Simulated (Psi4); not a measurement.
# r2SCAN/6-311+G(d,p) (ints tolerance 1e-06, sweep point 3) run of CHF3 (trifluoromethane)

What is the vertical ionisation energy of CHF3 (trifluoromethane) at r2SCAN/6-311+G** (ints tolerance 1e-06, sweep point 3)? 

The results are computed with Psi4 1.11.

4 further runs of the same task are left out: 4 set aside as unsound or not needed.

## (1) The molecule

CHF3: 5 atoms, total charge 0, spin state singlet. As SMILES, `FC(F)F`. Geometry: relaxed at GFN2-xTB.

Bond lengths: F1–C2 1.328 Å, C2–F3 1.328 Å, C2–F4 1.328 Å, C2–H5 1.104 Å. Angles: F1–C2–F3 108.4°, F1–C2–F4 108.4°, F3–C2–F4 108.4°, F1–C2–H5 110.5°, F3–C2–H5 110.5°, F4–C2–H5 110.5°.

## (2) The energy at r2SCAN/6-311+G(d,p) (ints tolerance 1e-06, sweep point 3)

The input, job.in:

```
memory 1600 mb

molecule {
  0 1
  F     -1.26171344    -0.62812607     2.03156897
  C      0.03581031     0.10319794     0.01285014
  F      1.96988831    -1.46440547    -0.29748069
  F     -1.45748907    -0.07326468    -1.99628778
  H      0.71350389     2.06261717     0.24934936
  units au
  symmetry c1
}

set basis 6-311+G**
set reference rks
set puream true
set scf_type direct
set dft_radial_points 99
set dft_spherical_points 590
set ints_tolerance 1e-06
set maxiter 60

energy('r2scan')
print_variables()
```

Command:

```sh
$ psi4 -n 1 job.in job.out
```

job.out:

```text
Psi4 1.11 release

   => Loading Basis Set <=

    Name: 6-311+G**
    Role: ORBITAL
    Keyword: BASIS

         ---------------------------------------------------------
                                   SCF
                              RKS Reference
                        1 Threads,   1525 MiB Core
         ---------------------------------------------------------

  ==> Geometry <==

    Molecular point group: c1
    Full point group: C1

    Geometry (in Bohr), charge = 0, multiplicity = 1:

       Center              X                  Y                   Z               Mass
    ------------   -----------------  -----------------  -----------------  -----------------
         F           -1.074764937612    -0.087727535576     2.096935702094    18.998403162730
         C            0.222758812388     0.643596474424     0.078216872094    12.000000000000
         F            2.156836812388    -0.924006935576    -0.232113957906    18.998403162730
         F           -1.270540567612     0.467133854424    -1.930921047906    18.998403162730
         H            0.900452392388     2.603015704424     0.314716092094     1.007825032230

  Running in c1 symmetry.

  Rotational constants: A =      0.34820  B =      0.34814  C =      0.19125 [cm^-1]
  Rotational constants: A =  10438.85331  B =  10437.01953  C =   5733.48371 [MHz]
  Nuclear repulsion =  134.276545968703232

  Charge       = 0
  Multiplicity = 1
  Electrons    = 34
  Nalpha       = 17
  Nbeta        = 17

  ==> Algorithm <==

  SCF Algorithm Type is DIRECT.
  DIIS enabled.
  MOM disabled.
  Fractional occupation disabled.
  Guess Type is SAD.
  Energy threshold   = 1.00e-06
  Density threshold  = 1.00e-06
  Integral threshold = 1.00e-06

  ==> Primary Basis <==

  Basis Set: 6-311+G**
    Blend: 6-311+G**
    Number of shells: 44
    Number of basis functions: 94
    Number of Cartesian functions: 98
    Spherical Harmonics?: true
    Max angular momentum: 2

  ==> DFT Potential <==

   => LibXC <=

    Version 7.1.2

   => Composite Functional: R2SCAN <=

    r2SCAN Meta-GGA XC Functional  (0.1021/acs.jpclett.0c02405)

    Deriv               =              1
    GGA                 =           TRUE
    Meta                =           TRUE

    Exchange Hybrid     =          FALSE
    MP2 Hybrid          =          FALSE

   => Exchange Functionals <=

    1.0000   XC_MGGA_X_R2SCAN

   => Correlation Functionals <=

    1.0000   XC_MGGA_C_R2SCAN

   => LibXC Density Thresholds  <==

    XC_MGGA_C_R2SCAN:  1.00E-15
    XC_MGGA_X_R2SCAN:  1.00E-11

   => Molecular Quadrature <=

    Radial Scheme          =       TREUTLER
    Pruning Scheme         =           NONE
    Nuclear Scheme         =       TREUTLER

    Blocking Scheme        =         OCTREE
    BS radius alpha        =              1
    Pruning alpha          =              1
    Radial Points          =             99
    Spherical Points       =            590
    Total Points           =         283716
    Total Blocks           =           2118
    Max Points             =            256
    Max Functions          =             94
    Weights Tolerance      =       1.00E-15

   => Loading Basis Set <=

    Name: (6-311+G** AUX)
    Role: JKFIT
    Keyword: DF_BASIS_SCF

  Starting with a DF guess...

  ==> Integral Setup <==

  DFHelper Memory: AOs need 0.031 GiB; user supplied 0.031 GiB.
  SCF_SUBTYPE=INCORE selected. In-core MEM_DF algorithm will be used.
  Using in-core AOs.

  ==> MemDFJK: Density-Fitted J/K Matrices <==

    J tasked:                   Yes
    K tasked:                    No
    wK tasked:                   No
    Memory [MiB]:                31
    Algorithm:                 Core
    Schwarz Cutoff:           1E-06
    Mask sparsity (%):       6.7225
    Fitting Condition:        1E-10

   => Auxiliary Basis Set <=

  Basis Set: (6-311+G** AUX)
    Blend: HEAVY-AUG-CC-PVTZ-JKFIT
    Number of shells: 130
    Number of basis functions: 446
    Number of Cartesian functions: 559
    Spherical Harmonics?: true
    Max angular momentum: 4

  Cached 50.0% of DFT collocation blocks in 0.804 [GiB].

  Minimum eigenvalue in the overlap matrix is 2.3158128637E-03.
  Reciprocal condition number of the overlap matrix is 3.1413324662E-04.
    Using symmetric orthogonalization.

  ==> Pre-Iterations <==

  SCF Guess: Superposition of Atomic Densities via on-the-fly atomic UHF (no occupation information).

   -------------------------
    Irrep   Nso     Nmo
   -------------------------
     A         94      94
   -------------------------
    Total      94      94
   -------------------------

  ==> Iterations <==

                           Total Energy        Delta E     RMS |[F,P]|

   @DF-RKS iter SAD:  -337.98254035473497   -3.37983e+02   0.00000e+00
   @DF-RKS iter   1:  -338.14112666682024   -1.58586e-01   5.07329e-03 DIIS/ADIIS
   @DF-RKS iter   2:  -338.09848751236916    4.26392e-02   6.66711e-03 DIIS/ADIIS
   @DF-RKS iter   3:  -338.20312418114986   -1.04637e-01   7.71618e-04 DIIS/ADIIS
   @DF-RKS iter   4:  -338.20507274573561   -1.94856e-03   1.56040e-04 DIIS/ADIIS
   @DF-RKS iter   5:  -338.20515531349105   -8.25678e-05   1.74213e-05 DIIS
   @DF-RKS iter   6:  -338.20515615206500   -8.38574e-07   2.81389e-06 DIIS
   @DF-RKS iter   7:  -338.20515616779437   -1.57294e-08   1.05371e-06 DIIS
   @DF-RKS iter   8:  -338.20515616977747   -1.98310e-09   5.83367e-07 DIIS

  DF guess converged.

  ==> DirectJK: Integral-Direct J/K Matrices <==

    J tasked:                  Yes
    K tasked:                   No
    wK tasked:                  No
    Integrals threads:           1
    Screening Type:           CSAM
    Screening Cutoff:        1E-06
    Incremental Fock:           No

   @RKS iter   9:  -338.20511470623700   -3.38205e+02   1.65683e-06 DIIS
   @RKS iter  10:  -338.20511471090276   -4.66576e-09   1.34110e-07 DIIS
  Energy and wave function converged.

  ==> Post-Iterations <==

   Electrons on quadrature grid:
      Ntotal   =   34.0000001126 ; deviation = 1.126e-07

    Orbital Energies [Eh]
    ---------------------

    Doubly Occupied:

       1A    -24.532093     2A    -24.532048     3A    -24.531922
       4A    -10.292486     5A     -1.298241     6A     -1.207531
       7A     -1.207357     8A     -0.693681     9A     -0.580937
      10A     -0.570659    11A     -0.570598    12A     -0.442574
      13A     -0.442560    14A     -0.405770    15A     -0.405694
      16A     -0.382512    17A     -0.368327

    Virtual:

      18A      0.027927    19A      0.054103    20A      0.054131
      21A      0.057994    22A      0.143584    23A      0.143758
      24A      0.149849    25A      0.184802    26A      0.244015
      27A      0.244039    28A      0.265050    29A      0.265060
      30A      0.283876    31A      0.291158    32A      0.342770
      33A      0.342781    34A      0.357535    35A      0.359638
      36A      0.426022    37A      0.426062    38A      0.509956
      39A      0.580087    40A      0.580167    41A      0.689046
      42A      0.938365    43A      1.058278    44A      1.058289
      45A      1.237054    46A      1.237146    47A      1.314829
      48A      1.366141    49A      1.366155    50A      1.400212
      51A      1.410565    52A      1.441813    53A      1.441837
      54A      1.541314    55A      1.733597    56A      1.733730
      57A      1.758816    58A      1.758835    59A      1.930018
      60A      1.930290    61A      1.981627    62A      2.368211
      63A      2.709813    64A      2.909142    65A      2.909677
      66A      3.236265    67A      3.692481    68A      3.728106
      69A      3.728201    70A      3.730618    71A      3.755664
      72A      3.755744    73A      3.814347    74A      3.924186
      75A      3.924352    76A      4.149006    77A      4.215764
      78A      4.215943    79A      4.597549    80A      4.934030
      81A      4.934133    82A      6.276051    83A      6.276094
      84A      6.330544    85A      6.369111    86A      6.369132
      87A      6.378335    88A      6.501362    89A      6.806017
      90A      6.806498    91A     23.605019    92A     66.838165
      93A     66.838253    94A     66.894683

    Final Occupation by Irrep:
              A
    DOCC [    17 ]
    NA   [    17 ]
    NB   [    17 ]

  @RKS Final Energy:  -338.20511471090276

   => Energetics <=

    Nuclear Repulsion Energy =            134.2765459687032319
    One-Electron Energy =                -736.0745746550257991
    Two-Electron Energy =                 300.6808930034465561
    DFT Exchange-Correlation Energy =     -37.0879790280267514
    Empirical Dispersion Energy =           0.0000000000000000
    VV10 Nonlocal Energy =                  0.0000000000000000
    Total Energy =                       -338.2051147109027625

Computation Completed

Properties will be evaluated at   0.000000,   0.000000,   0.000000 [a0]

Properties computed using the SCF density matrix

 Multipole Moments:

 ------------------------------------------------------------------------------------
     Multipole            Electronic (a.u.)      Nuclear  (a.u.)        Total (a.u.)
 ------------------------------------------------------------------------------------

 L = 1.  Multiply by 2.5417464519 to convert [e a0] to [Debye]
 Dipole X            :         -0.3305542            0.5407870            0.2102328
 Dipole Y            :         -0.9565799            1.5631890            0.6066091
 Dipole Z            :         -0.1148132            0.1891236            0.0743103
 Magnitude           :                                                    0.6462928

 ------------------------------------------------------------------------------------

	total time  =         13 seconds =       0.22 minutes

  Variable Map:
  ----------------------------------------------------------------------------
  "CURRENT ENERGY"              =>    -338.205114710903
  "CURRENT REFERENCE ENERGY"    =>    -338.205114710903
  "DD SOLVATION ENERGY"         =>       0.000000000000
  "DFT FUNCTIONAL TOTAL ENERGY" =>    -338.205114710903
  "DFT TOTAL ENERGY"            =>    -338.205114710903
  "DFT VV10 ENERGY"             =>       0.000000000000
  "DFT XC ENERGY"               =>     -37.087979028027
  "GRID ELECTRONS ALPHA"        =>      17.000000056296
  "GRID ELECTRONS BETA"         =>      17.000000056296
  "GRID ELECTRONS TOTAL"        =>      34.000000112591
  "NUCLEAR REPULSION ENERGY"    =>     134.276545968703
  "ONE-ELECTRON ENERGY"         =>    -736.074574655026
  "PCM POLARIZATION ENERGY"     =>       0.000000000000
  "PE ENERGY"                   =>       0.000000000000
  "SCF ITERATION ENERGY"        =>    -338.205114710903
  "SCF ITERATIONS"              =>      10.000000000000
  "SCF TOTAL ENERGY"            =>    -338.205114710903
  "TWO-ELECTRON ENERGY"         =>     300.680893003447
  "XC GRID RADIAL POINTS"       =>      99.000000000000
  "XC GRID SPHERICAL POINTS"    =>     590.000000000000
  "XC GRID TOTAL POINTS"        =>  283716.000000000000

  Array Variable Map:
  ----------------------------------------------------------------------------
  "CURRENT DIPOLE"              =>       0.210232815645 ... 0.074310344951 1 by 3
  "SCF DIPOLE"                  =>       0.210232815645 ... 0.074310344951 1 by 3
  "SCF TOTAL ENERGIES"          =>    -338.205114706237 ... -338.205114710903 1 by 2

    Psi4 run time: 0:00:12.69
```

It took 14 s on 1 thread of AMD EPYC 9R45 (Zen 5), shared host; peak memory 1.1 GiB.

(Continued in part 2 of 2.)
